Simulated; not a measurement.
**Nudged elastic band run: Al2H5N**

The input (input.yaml):

```yaml
crystal:
  periodic: [false, false, false]
  atoms:
    - { symbol: "N", position_ang: [-1.306763, 0.846152, -0.90247] }
    - { symbol: Al, position_ang: [0.233212, 0.878647, 0.019242] }
    - { symbol: Al, position_ang: [1.127767, -1.418916, 0.828205] }
    - { symbol: H, position_ang: [-1.827847, -0.000899, -1.144788] }
    - { symbol: H, position_ang: [-1.795209, 1.667654, -1.270937] }
    - { symbol: H, position_ang: [0.846143, 2.349585, 0.233881] }
    - { symbol: H, position_ang: [2.282135, -1.579699, 1.939906] }
    - { symbol: H, position_ang: [0.532663, -2.799523, 0.241161] }
basis:
  gaussian: { orbitals: def2-SVP }
hamiltonian:
  xc: pbe
  dispersion: d4
neb:
  order_check: false
  images: 5
  f_tol: 0.05
  max_iterations: 60
  final_atoms:
    - { symbol: "N", position_ang: [-1.25894772, 0.55279744, -0.96794048] }
    - { symbol: Al, position_ang: [-0.3827474, -0.68572044, -0.29930122] }
    - { symbol: Al, position_ang: [1.18903269, -2.27186416, 0.90423509] }
    - { symbol: H, position_ang: [-0.50763423, 2.9792391, -0.43100055] }
    - { symbol: H, position_ang: [-1.91296397, 1.14719556, -1.46699061] }
    - { symbol: H, position_ang: [-0.37742491, 3.73553157, -0.34255717] }
    - { symbol: H, position_ang: [2.36321453, -1.6661126, 1.8033395] }
    - { symbol: H, position_ang: [0.979572, -3.84806546, 0.74441543] }
  initial_path:
    images:
      - { positions_ang: [[-1.306763, 0.846152, -0.90247], [0.233212, 0.878647, 0.019242], [1.127767, -1.418916, 0.828205], [-1.827847, -0.000899, -1.144788], [-1.795209, 1.667654, -1.270937], [0.846143, 2.349585, 0.233881], [2.282135, -1.579699, 1.939906], [0.532663, -2.799523, 0.241161]] }
      - { positions_ang: [[-1.27872567, 0.69774181, -1.10171763], [0.16871072, 0.77683975, -0.03385294], [1.11514513, -1.43986124, 0.79632069], [-1.76080539, 0.42689163, -0.74988789], [-1.73830272, 1.57889358, -1.41638853], [0.71089712, 2.24073365, 0.30462874], [2.26953012, -1.50887853, 1.93042719], [0.60565169, -2.82935965, 0.21467036]] }
      - { positions_ang: [[-1.25068834, 0.54933162, -1.30096526], [0.10420944, 0.67503251, -0.08694788], [1.10252325, -1.46080648, 0.76443637], [-1.69376378, 0.85468226, -0.35498777], [-1.68139643, 1.49013317, -1.56184005], [0.57565123, 2.1318823, 0.37537648], [2.25692524, -1.43805806, 1.92094839], [0.67864039, -2.85919631, 0.18817972]] }
      - { positions_ang: [[-1.22265101, 0.40092143, -1.50021288], [0.03970816, 0.57322526, -0.14004282], [1.08990138, -1.48175173, 0.73255206], [-1.62672217, 1.28247289, 0.03991234], [-1.62449015, 1.40137275, -1.70729158], [0.44040535, 2.02303095, 0.44612422], [2.24432035, -1.3672376, 1.91146958], [0.75162908, -2.88903296, 0.16168908]] }
      - { positions_ang: [[-1.23474991, 0.45154677, -1.32278875], [-0.10111036, 0.15357669, -0.19312895], [1.12294515, -1.74512254, 0.78977974], [-1.25369286, 1.84806162, -0.11705863], [-1.72064809, 1.31664702, -1.62719126], [0.16779526, 2.59386449, 0.18323043], [2.28395175, -1.4668626, 1.87542622], [0.82761006, -3.20871046, 0.3559312]] }
      - { positions_ang: [[-1.24684881, 0.5021721, -1.14536461], [-0.24192888, -0.26607187, -0.24621508], [1.15598892, -2.00849335, 0.84700741], [-0.88066354, 2.41365036, -0.27402959], [-1.81680603, 1.23192129, -1.54709094], [-0.10481482, 3.16469803, -0.07966337], [2.32358314, -1.5664876, 1.83938286], [0.90359103, -3.52838796, 0.55017331]] }
      - { positions_ang: [[-1.25894772, 0.55279744, -0.96794048], [-0.3827474, -0.68572044, -0.29930122], [1.18903269, -2.27186416, 0.90423509], [-0.50763423, 2.9792391, -0.43100055], [-1.91296397, 1.14719556, -1.46699061], [-0.37742491, 3.73553157, -0.34255717], [2.36321453, -1.6661126, 1.8033395], [0.979572, -3.84806546, 0.74441543]] }
```

Command:

```bash
$ dft run input.yaml --threads 1 --pin off --max-ram 2048MiB --backend cpu --events-out ev --progress --plain --runs-dir out
```

Output, in part (warnings, iteration lines):

```
NEB end point (image 0): max|allowed force component| = 8.575e-3 eV/Å (the criterion of neb.relax_end_points is 1.000e-2)
NEB end point (image 6): max|allowed force component| = 1.531e-2 eV/Å (the criterion of neb.relax_end_points is 1.000e-2)
NEB iter   1: max|band force component| = 4.507e1 eV/Å  barrier→ = 7.8594 eV  barrier← = 5.5354 eV  Δτ_max = 0.2000 Å  (208 SCF iters)
NEB iter   2: max|band force component| = 9.384e0 eV/Å  barrier→ = 3.9098 eV  barrier← = 1.5858 eV  Δτ_max = 0.2000 Å  (163 SCF iters)
NEB iter   3: max|band force component| = 5.642e0 eV/Å  barrier→ = 3.3450 eV  barrier← = 1.0210 eV  Δτ_max = 0.2000 Å  (144 SCF iters)
NEB iter   4: max|band force component| = 2.163e0 eV/Å  barrier→ = 3.2808 eV  barrier← = 0.9569 eV  Δτ_max = 0.2000 Å  (150 SCF iters)
NEB iter   5: max|band force component| = 1.295e0 eV/Å  barrier→ = 2.9686 eV  barrier← = 0.6446 eV  Δτ_max = 0.2000 Å  (146 SCF iters)
NEB iter   6: max|band force component| = 9.585e-1 eV/Å  barrier→ = 2.6960 eV  barrier← = 0.3720 eV  Δτ_max = 0.1957 Å  (149 SCF iters)
NEB iter   7: max|band force component| = 1.987e0 eV/Å  barrier→ = 2.7292 eV  barrier← = 0.4052 eV  Δτ_max = 0.0991 Å  (144 SCF iters)
NEB iter   8: max|band force component| = 8.507e-1 eV/Å  barrier→ = 2.5863 eV  barrier← = 0.2623 eV  Δτ_max = 0.2000 Å  (131 SCF iters)
NEB iter   9: max|band force component| = 1.259e0 eV/Å  barrier→ = 2.6102 eV  barrier← = 0.2862 eV  Δτ_max = 0.1000 Å  (149 SCF iters)
NEB iter  10: max|band force component| = 7.111e-1 eV/Å  barrier→ = 2.5721 eV  barrier← = 0.2481 eV  Δτ_max = 0.0997 Å  (133 SCF iters)
NEB iter  11: max|band force component| = 9.885e-1 eV/Å  barrier→ = 2.5698 eV  barrier← = 0.2458 eV  Δτ_max = 0.0509 Å  (132 SCF iters)
NEB iter  12: max|band force component| = 3.852e-1 eV/Å  barrier→ = 2.5392 eV  barrier← = 0.2152 eV  CI = image 4  Δτ_max = 0.0999 Å  (132 SCF iters)
NEB iter  13: max|band force component| = 2.584e-1 eV/Å  barrier→ = 2.5057 eV  barrier← = 0.1817 eV  CI = image 4  Δτ_max = 0.1994 Å  (133 SCF iters)
NEB iter  14: max|band force component| = 4.153e-1 eV/Å  barrier→ = 2.4540 eV  barrier← = 0.1301 eV  CI = image 4  Δτ_max = 0.1000 Å  (133 SCF iters)
NEB iter  15: max|band force component| = 3.169e-1 eV/Å  barrier→ = 2.4412 eV  barrier← = 0.1172 eV  CI = image 4  Δτ_max = 0.0996 Å  (131 SCF iters)
NEB iter  16: max|band force component| = 2.537e-1 eV/Å  barrier→ = 2.4576 eV  barrier← = 0.1336 eV  CI = image 4  Δτ_max = 0.1012 Å  (135 SCF iters)
NEB iter  17: max|band force component| = 3.070e-1 eV/Å  barrier→ = 2.4879 eV  barrier← = 0.1640 eV  CI = image 4  Δτ_max = 0.1000 Å  (132 SCF iters)
NEB iter  18: max|band force component| = 5.674e-1 eV/Å  barrier→ = 2.5512 eV  barrier← = 0.2272 eV  CI = image 4  Δτ_max = 0.0502 Å  (134 SCF iters)
NEB iter  19: max|band force component| = 5.759e-1 eV/Å  barrier→ = 2.5755 eV  barrier← = 0.2515 eV  CI = image 4  Δτ_max = 0.1000 Å  (134 SCF iters)
NEB iter  20: max|band force component| = 7.992e-1 eV/Å  barrier→ = 2.6235 eV  barrier← = 0.2995 eV  CI = image 4  Δτ_max = 0.2000 Å  (132 SCF iters)
NEB iter  21: max|band force component| = 7.027e-1 eV/Å  barrier→ = 2.7405 eV  barrier← = 0.4165 eV  CI = image 4  Δτ_max = 0.1993 Å  (136 SCF iters)
NEB iter  22: max|band force component| = 1.016e0 eV/Å  barrier→ = 2.8213 eV  barrier← = 0.4973 eV  CI = image 4  Δτ_max = 0.1006 Å  (142 SCF iters)
NEB iter  23: max|band force component| = 1.073e0 eV/Å  barrier→ = 2.9092 eV  barrier← = 0.5852 eV  CI = image 4  Δτ_max = 0.1002 Å  (134 SCF iters)
NEB iter  24: max|band force component| = 1.302e0 eV/Å  barrier→ = 3.0032 eV  barrier← = 0.6792 eV  CI = image 4  Δτ_max = 0.1993 Å  (133 SCF iters)
NEB iter  25: max|band force component| = 1.765e0 eV/Å  barrier→ = 3.1825 eV  barrier← = 0.8585 eV  CI = image 4  Δτ_max = 0.2000 Å  (143 SCF iters)
NEB iter  26: max|band force component| = 1.222e0 eV/Å  barrier→ = 2.8891 eV  barrier← = 0.5651 eV  CI = image 4  Δτ_max = 0.1995 Å  (136 SCF iters)
NEB iter  27: max|band force component| = 1.258e0 eV/Å  barrier→ = 2.9525 eV  barrier← = 0.6285 eV  CI = image 4  Δτ_max = 0.1979 Å  (146 SCF iters)
NEB iter  28: max|band force component| = 1.562e0 eV/Å  barrier→ = 3.1513 eV  barrier← = 0.8273 eV  CI = image 4  Δτ_max = 0.2000 Å  (136 SCF iters)
NEB iter  29: max|band force component| = 1.813e0 eV/Å  barrier→ = 3.3246 eV  barrier← = 1.0007 eV  CI = image 4  Δτ_max = 0.2000 Å  (136 SCF iters)
NEB iter  30: max|band force component| = 2.050e0 eV/Å  barrier→ = 3.6080 eV  barrier← = 1.2840 eV  CI = image 4  Δτ_max = 0.2000 Å  (148 SCF iters)
NEB iter  31: max|band force component| = 2.268e0 eV/Å  barrier→ = 3.6815 eV  barrier← = 1.3575 eV  CI = image 4  Δτ_max = 0.2000 Å  (135 SCF iters)
NEB iter  32: max|band force component| = 2.219e0 eV/Å  barrier→ = 3.7476 eV  barrier← = 1.4237 eV  CI = image 4  Δτ_max = 0.1991 Å  (139 SCF iters)
NEB iter  33: max|band force component| = 2.296e0 eV/Å  barrier→ = 3.7948 eV  barrier← = 1.4708 eV  CI = image 4  Δτ_max = 0.1941 Å  (143 SCF iters)
NEB iter  34: max|band force component| = 2.495e0 eV/Å  barrier→ = 3.8758 eV  barrier← = 1.5518 eV  CI = image 4  Δτ_max = 0.1978 Å  (144 SCF iters)
NEB iter  35: max|band force component| = 2.309e0 eV/Å  barrier→ = 3.9538 eV  barrier← = 1.6298 eV  CI = image 4  Δτ_max = 0.1940 Å  (142 SCF iters)
NEB iter  36: max|band force component| = 2.185e0 eV/Å  barrier→ = 3.9808 eV  barrier← = 1.6569 eV  CI = image 4  Δτ_max = 0.1947 Å  (143 SCF iters)
NEB iter  37: max|band force component| = 2.426e0 eV/Å  barrier→ = 4.0192 eV  barrier← = 1.6952 eV  CI = image 4  Δτ_max = 0.1977 Å  (136 SCF iters)
NEB iter  38: max|band force component| = 2.411e0 eV/Å  barrier→ = 4.0678 eV  barrier← = 1.7439 eV  CI = image 4  Δτ_max = 0.1942 Å  (140 SCF iters)
NEB iter  39: max|band force component| = 2.598e0 eV/Å  barrier→ = 4.1074 eV  barrier← = 1.7834 eV  CI = image 4  Δτ_max = 0.2000 Å  (141 SCF iters)
NEB iter  40: max|band force component| = 2.624e0 eV/Å  barrier→ = 4.1689 eV  barrier← = 1.8450 eV  CI = image 4  Δτ_max = 0.2000 Å  (139 SCF iters)
NEB iter  41: max|band force component| = 2.553e0 eV/Å  barrier→ = 4.2639 eV  barrier← = 1.9399 eV  CI = image 4  Δτ_max = 0.2000 Å  (136 SCF iters)
NEB iter  42: max|band force component| = 2.755e0 eV/Å  barrier→ = 4.3239 eV  barrier← = 1.9999 eV  CI = image 4  Δτ_max = 0.2000 Å  (139 SCF iters)
NEB iter  43: max|band force component| = 2.792e0 eV/Å  barrier→ = 4.3469 eV  barrier← = 2.0229 eV  CI = image 4  Δτ_max = 0.2000 Å  (139 SCF iters)
NEB iter  44: max|band force component| = 2.943e0 eV/Å  barrier→ = 4.3744 eV  barrier← = 2.0504 eV  CI = image 4  Δτ_max = 0.2000 Å  (148 SCF iters)
NEB iter  45: max|band force component| = 2.636e0 eV/Å  barrier→ = 4.1654 eV  barrier← = 1.8414 eV  CI = image 4  Δτ_max = 0.2000 Å  (149 SCF iters)
NEB iter  46: max|band force component| = 2.808e0 eV/Å  barrier→ = 4.2339 eV  barrier← = 1.9099 eV  CI = image 4  Δτ_max = 0.2000 Å  (149 SCF iters)
NEB iter  47: max|band force component| = 2.281e0 eV/Å  barrier→ = 4.1734 eV  barrier← = 1.8494 eV  CI = image 4  Δτ_max = 0.2000 Å  (148 SCF iters)
NEB iter  48: max|band force component| = 2.772e0 eV/Å  barrier→ = 4.0604 eV  barrier← = 1.7365 eV  CI = image 3  Δτ_max = 0.2000 Å  (143 SCF iters)
NEB iter  49: max|band force component| = 1.314e0 eV/Å  barrier→ = 3.8245 eV  barrier← = 1.5005 eV  CI = image 4  Δτ_max = 0.1993 Å  (140 SCF iters)
NEB iter  50: max|band force component| = 1.157e0 eV/Å  barrier→ = 3.6430 eV  barrier← = 1.3191 eV  CI = image 4  Δτ_max = 0.2000 Å  (140 SCF iters)
NEB iter  51: max|band force component| = 2.565e0 eV/Å  barrier→ = 4.0833 eV  barrier← = 1.7594 eV  CI = image 3  Δτ_max = 0.2000 Å  (148 SCF iters)
NEB iter  52: max|band force component| = 1.811e0 eV/Å  barrier→ = 3.7122 eV  barrier← = 1.3883 eV  CI = image 3  Δτ_max = 0.2000 Å  (143 SCF iters)
NEB iter  53: max|band force component| = 1.193e0 eV/Å  barrier→ = 3.5121 eV  barrier← = 1.1882 eV  CI = image 4  Δτ_max = 0.2000 Å  (148 SCF iters)
NEB iter  54: max|band force component| = 6.099e-1 eV/Å  barrier→ = 3.3975 eV  barrier← = 1.0735 eV  CI = image 4  Δτ_max = 0.2000 Å  (145 SCF iters)
NEB iter  55: max|band force component| = 6.557e-1 eV/Å  barrier→ = 3.3427 eV  barrier← = 1.0188 eV  CI = image 4  Δτ_max = 0.1997 Å  (149 SCF iters)
NEB iter  56: max|band force component| = 3.248e0 eV/Å  barrier→ = 3.7679 eV  barrier← = 1.4439 eV  CI = image 3  Δτ_max = 0.1006 Å  (147 SCF iters)
NEB iter  57: max|band force component| = 2.845e0 eV/Å  barrier→ = 3.6455 eV  barrier← = 1.3215 eV  CI = image 3  Δτ_max = 0.2000 Å  (139 SCF iters)
NEB iter  58: max|band force component| = 1.254e0 eV/Å  barrier→ = 3.3624 eV  barrier← = 1.0384 eV  CI = image 4  Δτ_max = 0.1982 Å  (143 SCF iters)
NEB iter  59: max|band force component| = 4.650e-1 eV/Å  barrier→ = 3.2443 eV  barrier← = 0.9203 eV  CI = image 4  Δτ_max = 0.2000 Å  (138 SCF iters)
NEB iter  60: max|band force component| = 5.962e-1 eV/Å  barrier→ = 3.1613 eV  barrier← = 0.8374 eV  CI = image 4  Δτ_max = 0.1013 Å  (143 SCF iters)
Error: NEB band did not converge after 60 iterations: max|band force component| = 5.96e-1 eV/Å (threshold 5.0e-2); raise `neb.max_iterations` in a new run, which can start from the last band evaluated (`neb.initial_path`, with `crystal.atoms` and `neb.final_atoms` set to its first and last images), …
```

It did not converge within its limit. The band didn't meet its force threshold, so its energies are provisional: the largest band force was still 0.60 eV/Å, and over the last iterations the top moved between 3.16 and 3.36 eV. Neighbouring images lie up to 3.7 Å apart, so the band is torn or far too coarse. The orbitals stay closed-shell, which can raise the energy where a bond breaks towards radicals; this wasn't checked here.

Final band (atoms are numbered from 1 in the order of the input):

```
image  path coordinate (Å)  energy (eV)  N1–H4 (Å)  Al2–H6 (Å)  H4–H6 (Å)
    0                 0.00         0.00       1.02        1.61       3.82
    1                 3.68         0.11       1.02        1.62       2.99
    2                 7.35         0.06       1.02        1.60       3.18
    3                10.87         3.01       1.23        1.88       1.97
    4                14.40         3.16       4.96        3.98       0.77
    5                17.52         2.35       3.33        3.51       0.77
    6                20.64         2.32       2.60        4.42       0.77
```

The run took 9.1 min on 1 thread of Arm Neoverse V1, on a shared host, peak memory 0.16 GiB.
